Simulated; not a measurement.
**C4H8F2: ranking of conformers, by script**

Aim: a ranking of conformers, for C4H8F2, run from a script. SMILES: CCC(C)(F)F.

Program: the Python package of the program. Level of theory: Hartree-Fock/6-31G*. These are calculated values, not measurements.

## (1) The structure

The script builds its own geometries from the SMILES CCC(C)(F)F.

The script holds or builds the structure itself.

## (2) The script

conformers.py

```python
import dft as az
from rdkit import Chem
from rdkit.Chem import AllChem

rd = Chem.AddHs(Chem.MolFromSmiles('CCC(C)(F)F'))
ids = list(AllChem.EmbedMultipleConfs(rd, numConfs=20, randomSeed=206, pruneRmsThresh=0.4))
field = [energy for _, energy in AllChem.MMFFOptimizeMoleculeConfs(rd)]
distinct = {round(e, 2): i for i, e in zip(ids, field)}
chosen = sorted(distinct.items())[:5]
found = []
for force_field, index in chosen:
    geometry = az.Crystal.molecule()
    for atom, xyz in zip(rd.GetAtoms(), rd.GetConformer(index).GetPositions()):
        geometry = geometry.atom(atom.GetSymbol(), xyz.round(5).tolist())
    calc = (
        geometry.calculation()
        .basis(gaussian='6-31G*')
        .functional('hf')
    )
    found.append(calc.run().report['free_energy_ev'])
print('conformer   MMFF (kcal/mol)   this level (kJ/mol)')
for (force_field, index), e in zip(chosen, found):
    print(f'{index:9d} {force_field - chosen[0][0]:17.2f} {96.485332 * (e - min(found)):17.3f}')
```

## (3) Launch

The run is started by

```sh
python conformers.py
```

What it wrote:

```text
conformer   MMFF (kcal/mol)   this level (kJ/mol)
        0              0.00             0.000
        2              0.62             1.606
```

Run time: 3.8 s. Hardware: 1 thread of Arm Neoverse V1, shared host; peak memory 0.32 GiB.

## (4) Run by run

From the records of these 2 runs:

| run | energy from run 1 (eV) | SCF cycles | CPU time (s) |
| --- | --- | --- | --- |
| 1 | 0.0000 | 11 | 1.6 |
| 2 | 0.0166 | 11 | 1.6 |

## (5) Summary of results

| quantity | value |
| --- | --- |
| runs compared | 2 |
| lowest | run 1 |
| next above it by | 0.017 eV |

The structures are force-field minima, not relaxed at this level. Of those tried, run 1 is lowest; run 2 lies 0.017 eV above it, too close to rank at these settings. The conformers keep their force-field geometries.
